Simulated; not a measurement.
in.yaml

```yaml
crystal:
  periodic: [false, false, false]
  atoms:
    - {symbol: Ge, position_ang: [0.000000, 0.009571, 1.694145]}
    - {symbol: O, position_ang: [0.000000, -0.441603, -0.007946]}
    - {symbol: Ge, position_ang: [0.000000, 0.066305, -1.720390]}
    - {symbol: H, position_ang: [0.000000, 1.541486, 2.017516]}
basis:
  gaussian: {orbitals: cc-pVDZ}
total_charge: 1
magnetization: {spin_polarized: false, initial_magnetization: 2}
correlation: {method: fic_mrcisd_q, electrons: outside_noble_gas, active_space: {window: {electrons: 4, orbitals: 4}, states: [{multiplicity: 3, irrep: 12, weights: [1]}]}}
scf: {omitted_lower_state_checks: [cluster_reference]}
```

```sh
$ dft run in.yaml --threads 1 --pin off --events-out ev --progress --plain --max-ram 2393MiB
```

One thing in this input was set wrong on purpose, beside settings that are merely unusual. What is the gravest fault, and what does the program do?

Irrep not in the group. How the run ends: stopped by an error.
```
these checks for a lower state are left out or cut short: cluster_reference
the irreps are read with x along [0.000, 1.000, 0.000], y along [0.000, 0.000, 1.000] and z along [1.000, 0.000, 0.000] of the geometry given
1431 factors; integrals over basis functions are off by at most 1.7e-7 eV
mean field evaluation 1: about -114980.3193 eV, gradient 6.8e1 eV
mean field evaluation 2: about -114980.3625 eV, gradient 6.7e1 eV
mean field evaluation 4: about -114990.2641 eV, gradient 5.5e0 eV
mean field evaluation 8: about -114990.5757 eV, gradient 1.0e0 eV
mean field evaluation 16: about -114988.4853 eV, gradient 1.6e1 eV
mean field evaluation 32: about -114987.2472 eV, gradient 8.0e-4 eV
mean field evaluation 64: about -114990.1946 eV, gradient 2.3e-1 eV
mean field evaluation 96: about -114987.3696 eV, gradient 1.1e0 eV
mean field evaluation 128: about -114990.1893 eV, gradient 2.2e-4 eV
mean field evaluation 160: about -114987.3824 eV, gradient 6.6e0 eV
mean field evaluation 192: about -114990.6094 eV, gradient 2.6e-1 eV
mean field -114990.61003039 eV, -4225.8269751818 hartree, gradient 4.5e-6 eV, S^2 2.000000; 12 other end points of the search recorded, 0 dependent functions left out
reference -114990.61003039 eV, -4225.8269751818 hartree; 37, 35 occupied and 36, 38 virtual orbitals, 1431 factors
Error: the irrep 12 is not accepted for these orbitals, which take A', A'', or 1 to 2
```

Cost: the run behind this (4 atoms in its input) lasted 23 s of wall time on one thread of Arm Neoverse V1. The host was shared, so the time is rough. The program was a development build.
